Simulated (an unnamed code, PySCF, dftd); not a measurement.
System: NH, charge 0, triplet. NH (SMILES [NH], triplet).
B3LYP-D3(BJ)/def2-TZVP minimum from the unnamed code:
```
N
H 1 1.0419
```
Charge 0, spin multiplicity 3.

Wanted: enthalpy of formation at 298 K (by atomisation, with ideal-gas terms from PySCF's Hessian at B3LYP-D3(BJ)/def2-TZVP and the atoms' measured values of the G2/97 table; no spin-orbit terms), in kcal/mol. Open shells are spin-unrestricted; no spin-orbit coupling. Correlated methods leave the cores frozen. Rows without X2C or -DK are non-relativistic. CBS(X,Y): correlation extrapolated as X^-3, Hartree-Fock from the larger set (Q,5: extrapolated as (X+1)exp(-9√X)). A bracket is a step between two methods taken in the basis named. The functionals are non-relativistic, so their misses hold any scalar relativity. Double hybrids freeze cores in their MP2 part. 'core' is core correlation in cc-pwCVTZ, 'X2C' scalar relativity in cc-pVTZ-DK, both at CCSD(T). Full CI freezes restricted core orbitals, also for open shells; the composite that ends in it estimates full CI at the basis-set limit. For partners of very few electrons the exact lower level stands in for a higher one.

Compared with CCSD(T)/CBS(cc-pVQZ,cc-pV5Z) + [CCSDT(Q) - CCSD(T)]/cc-pV5Z + [FCI - CCSDT(Q)]/cc-pVTZ + core + X2C (unnamed code): 85.7 kcal/mol.

Costs are rough ratios of core time, to one figure, on one kind of shared machine, summed over the single points of the molecules; atoms, geometries and frequencies are left out. The first row took roughly 0.6 core seconds; short runs hold start-up time.

```csv
level,program,cost relative to the first row,error (kcal/mol)
B2GP-PLYP-D3(BJ)/def2-TZVPD,unnamed code + dftd3,1,1.1
CCSDT(Q)/cc-pVDZ,unnamed code,3,11.6
CCSDTQ/cc-pVDZ,unnamed code,20,11.6
"CCSD(T)/CBS(cc-pVQZ,cc-pV5Z) + core + X2C",unnamed code,40,0.2
"CCSD(T)/CBS(cc-pVQZ,cc-pV5Z) + [CCSDT(Q) - CCSD(T)]/cc-pVDZ + core + X2C",unnamed code,50,0.0
CCSDT(Q)/cc-pVQZ,unnamed code,200,1.6
"CCSD(T)/CBS(cc-pVQZ,cc-pV5Z) + [CCSDT(Q) - CCSD(T)]/cc-pVQZ + [FCI - CCSDT(Q)]/cc-pVDZ + core + X2C",unnamed code,200,0.0
```

The dearest row costs roughly 200 times the first. Costs within a factor of two don't rank. The table holds for this case alone.
